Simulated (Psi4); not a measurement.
**C4H9Cl (1-chlorobutane) at PBE/6-31G(d) (spherical functions)**

What is the energy change on altering one bond length of C4H9Cl (1-chlorobutane) at PBE/6-31G* (spherical functions)? 

The calculation is run with Psi4 1.11.

2 further runs of the same task are left out: 2 set aside as unsound or not needed.

## Step 1: The molecule

The species is C4H9Cl (14 atoms), meant as a singlet with charge 0. SMILES: `CCCCCl`. The coordinates come from a PBE0-D4/def2-TZVP relaxation. This is one conformer, not always the lowest.

Bond lengths: C1–C2 1.518 Å, C2–C3 1.519 Å, C3–C4 1.510 Å, C4–Cl5 1.790 Å, C1–H6 1.094 Å, C1–H7 1.093 Å, C1–H8 1.092 Å, C2–H9 1.094 Å, C2–H10 1.096 Å, C3–H11 1.095 Å, C3–H12 1.098 Å, C4–H13 1.091 Å, C4–H14 1.089 Å. Some angles: C1–C2–C3 112.5°, C2–C3–C4 114.4°, C3–C4–Cl5 112.2°, C1–C2–H9 109.9°, C1–C2–H10 109.8°, C3–C2–H9 109.1°, C3–C2–H10 109.1°, C2–C1–H6 111.4°, C2–C1–H7 111.1°, C2–C1–H8 111.4°.

## Step 2: The energy at PBE/6-31G(d) (spherical functions)

File c4h9cl.xyz:

```xyz
14
C4H9Cl
C     -1.524400     0.759500     0.972100
C     -0.619100     0.408500    -0.195200
C      0.553200    -0.463500     0.220100
C      1.473800    -0.851500    -0.912800
Cl     2.323200     0.561500    -1.610000
H     -1.939800    -0.138700     1.438100
H     -0.976300     1.307300     1.743600
H     -2.360800     1.385100     0.653500
H     -0.238300     1.323100    -0.658700
H     -1.195700    -0.111200    -0.969500
H      1.135500     0.036600     1.001100
H      0.177600    -1.396000     0.661200
H      0.925600    -1.313600    -1.734800
H      2.252500    -1.536300    -0.579900
```

File calc.py:

```python
import psi4

psi4.set_memory(1600000000)
psi4.set_num_threads(1)
psi4.core.set_output_file('run.log', False)

with open('c4h9cl.xyz') as f:
    atoms = ''.join(f.readlines()[2:])
mol = psi4.geometry('0 1\n' + atoms + 'symmetry c1\nno_reorient\nno_com')

options = {'basis': '6-31G*', 'puream': True, 'e_convergence': 1e-09, 'd_convergence': 1e-08, 'scf_type': 'pk', 'dft_radial_points': 99, 'dft_spherical_points': 590}
psi4.set_options(options)

energy_value, wavefunction = psi4.energy("pbe", return_wfn=True)
psi4.oeprop(wavefunction, "QUADRUPOLE", "MAYER_INDICES", "DIPOLE", title="PBE")
print('E =', round(energy_value, 9))
```

Launch:

```
$ python calc.py
```

run.log:

```text
[...]
  Running in c1 symmetry.
[...]
  Nuclear repulsion =  225.422265171395651
[...]
  Multiplicity = 1
[...]
  Nalpha       = 25
  Nbeta        = 25
[...]
    Number of basis functions: 92
[...]
   @RKS iter   1:  -617.10101604554302   -8.22326e-04   1.03776e-02 DIIS/ADIIS
[...]
   @RKS iter  13:  -617.60532955115809   -3.41061e-13   1.70255e-09 DIIS
[...]
    Orbital Energies [Eh]
    ---------------------
    Doubly Occupied:
       1A   -100.640072     2A     -9.941593     3A     -9.895385
       4A     -9.885009     5A     -9.875744     6A     -9.155208
       7A     -6.980656     8A     -6.969126     9A     -6.968930
      10A     -0.782914    11A     -0.714920    12A     -0.647692
      13A     -0.567258    14A     -0.521421    15A     -0.429664
      16A     -0.410518    17A     -0.392311    18A     -0.377697
      19A     -0.344628    20A     -0.324743    21A     -0.308359
      22A     -0.294875    23A     -0.286731    24A     -0.248490
      25A     -0.245377
[...]
  @RKS Final Energy:  -617.60532955115809
   => Energetics <=
    Nuclear Repulsion Energy =            225.4222651713956509
    One-Electron Energy =               -1294.0025788756527163
    Two-Electron Energy =                 503.9256117514811422
    DFT Exchange-Correlation Energy =     -52.9506275983820629
    Empirical Dispersion Energy =           0.0000000000000000
    VV10 Nonlocal Energy =                  0.0000000000000000
    Total Energy =                       -617.6053295511580927
[...]
 Multipole Moments:
 ------------------------------------------------------------------------------------
     Multipole            Electronic (a.u.)      Nuclear  (a.u.)        Total (a.u.)
 ------------------------------------------------------------------------------------
 L = 1.  Multiply by 2.5417464519 to convert [e a0] to [Debye]
 Dipole X            :        -69.5817877           69.1180558           -0.4637318
 Dipole Y            :        -16.0884932           15.5331708           -0.5553224
 Dipole Z            :         48.2025878          -47.8293462            0.3732416
 Magnitude           :                                                    0.8140881
 L = 2.  Multiply by 1.3450342976 to convert [e a0^2] to [Debye ang]
 Quadrupole XX       :       -538.7383741          506.7048614          -32.0335127
 Quadrupole XY       :         14.9610094          -16.7782575           -1.8172480
[...]
```

Standard output:

```text
E = -617.605329551
```

Run time: 93 s. Hardware: 1 thread of Intel Xeon at 2.50GHz (Skylake/Cascade Lake), shared host; peak memory 0.95 GiB.

## Step 3: The distorted shape: energy and forces at PBE/6-31G(d) (spherical functions)

File c4h9cl.json:

```json
{
 "schema_name": "qcschema_input",
 "schema_version": 1,
 "molecule": {
  "schema_name": "qcschema_molecule",
  "schema_version": 2,
  "symbols": ["C", "C", "C", "C", "Cl", "H", "H", "H", "H", "H", "H", "H", "H", "H"],
  "geometry": [-2.64519139, 1.94447338, 1.57280772, -0.93442233, 1.28117951, -0.63306959, 1.28090361, -0.36666167, 0.15173367, 3.02058548, -1.09987541, -1.98913706, 4.62571885, 1.57030761, -3.30665411, -3.66569074, -0.26210501, 2.71761514, -1.6094325, 2.97966535, 3.03073142, -4.22575832, 3.12668604, 0.97074097, -0.21481462, 3.00952302, -1.50895765, -2.02403841, 0.29908884, -2.09628453, 2.38129113, 0.57839036, 1.62760977, 0.57112248, -2.12883128, 0.98529186, 1.98463762, -1.97311785, -3.54249193, 4.49211521, -2.39395986, -1.36004723],
  "molecular_charge": 0,
  "molecular_multiplicity": 1,
  "fix_symmetry": "c1",
  "fix_com": true,
  "fix_orientation": true
 },
 "driver": "gradient",
 "model": {
  "method": "pbe",
  "basis": "6-31G*"
 },
 "keywords": {
  "puream": true,
  "e_convergence": 1e-09,
  "d_convergence": 1e-08,
  "scf_type": "pk",
  "dft_radial_points": 99,
  "dft_spherical_points": 590
 }
}
```

Launch:

```
$ psi4 --qcschema c4h9cl.json -n 1 --memory 1600MB
```

stdout, cut to the lines that bear on the results:

```text
[...]
  Running in c1 symmetry.
[...]
  Nuclear repulsion =  224.315984021202212
[...]
  Multiplicity = 1
[...]
  Nalpha       = 25
  Nbeta        = 25
[...]
    Number of basis functions: 92
[...]
   @RKS iter   1:  -617.05565243835849   -4.81600e-02   1.04039e-02 ADIIS/DIIS
[...]
   @RKS iter  12:  -617.57243990995369   -4.20641e-12   7.58116e-09 DIIS
[...]
  @RKS Final Energy:  -617.57243990995369
   => Energetics <=
    Nuclear Repulsion Energy =            224.3159840212022118
    One-Electron Energy =               -1291.7465144574803162
    Two-Electron Energy =                 502.7172981338416093
    DFT Exchange-Correlation Energy =     -52.8592076075171917
    Empirical Dispersion Energy =           0.0000000000000000
    VV10 Nonlocal Energy =                  0.0000000000000000
    Total Energy =                       -617.5724399099536868
[...]
 Multipole Moments:
[...]
  -Total Gradient:
     Atom            X                  Y                   Z
    ------   -----------------  -----------------  -----------------
       1        0.026087614365     0.059728780734    -0.027639766277
       2        0.004673489696     0.006637246936    -0.004937161753
       3       -0.000354809176     0.000428253167     0.000317078100
       4        0.000686243370     0.001724422422    -0.001212612279
       5       -0.006566595892    -0.009727956102     0.005531263378
       6       -0.030940254533    -0.068230013874     0.034261890492
       7       -0.001653582256     0.001373364298    -0.008231385037
       8        0.008503435741     0.000733053311    -0.000184922076
       9       -0.001943749122    -0.007809140597     0.002248986389
      10        0.003647124390     0.002794756741     0.005304727838
      11       -0.003800915874    -0.002995960498    -0.005442384351
      12        0.002858929008     0.005607349404    -0.003000513716
[...]
```

Run time: 99 s. Hardware: 1 thread of Intel Xeon at 2.50GHz (Skylake/Cascade Lake), shared host; peak memory 0.96 GiB.

## Step 4: Outcome

At PBE/6-31G* (spherical functions):

| quantity | value |
| --- | --- |
| first shape: total energy | -617.60533 Eh |
| first shape: dipole moment | 2.07 D |
| first shape: HOMO energy | -6.68 eV |
| first shape: LUMO energy | 0.20 eV |
| first shape: HOMO–LUMO gap | 6.88 eV |
| distorted shape: total energy | -617.57244 Eh |
| distorted shape: dipole moment | 1.69 D |
| distorted shape: HOMO energy | -6.70 eV |
| distorted shape: LUMO energy | 0.17 eV |
| distorted shape: HOMO–LUMO gap | 6.87 eV |
| distorted shape: largest force on an atom | 4.236 eV/Å |
| energy change with the C1–H6 bond stretched from 1.094 to 1.422 Å | 0.895 eV |

In words: With the C1–H6 bond stretched from 1.094 to 1.422 Å the energy rises by 0.89 eV (86.4 kJ/mol). The first shape isn't relaxed at this level, so the change isn't measured from a minimum.
